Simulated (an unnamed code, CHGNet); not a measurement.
For solid nitrogen (P6₃/mmc, No. 194; start mp-672233; a molecular crystal with all N₂ molecules standing along c), the machine-learned potential CHGNet 0.3.0 (trained on PBE and PBE+U data) gives:

- lattice parameter a = 3.924 Å
- lattice parameter c = 7.275 Å

What does PBEsol (unnamed code, PAW) give for the same quantities?


- lattice constant a: 4.851 Å (rises by 24 %)
- lattice parameter c: 6.709 Å (falls by 7.8 %)

Changes are worked out from the printed values.

Unless a cell is named, each level is at its own relaxed cell (CHGNet 0.3.0 24.25, PBEsol 34.18 Å³/atom).

Caveats: N₂ molecules are held together largely by dispersion, which PBEsol was run without, so its spacing between molecules isn't to be trusted as that of real solid nitrogen. The relaxation could not lower the start's symmetry, so the cell can be a saddle point above a distorted one (CHGNet 0.3.0, PBEsol). The unnamed code's density-functional and Hartree–Fock values are scalar-relativistic unless marked +SOC, with PAW data made under PBE.

A start named mp-… is a Materials Project structure, which can be a computed phase never made.
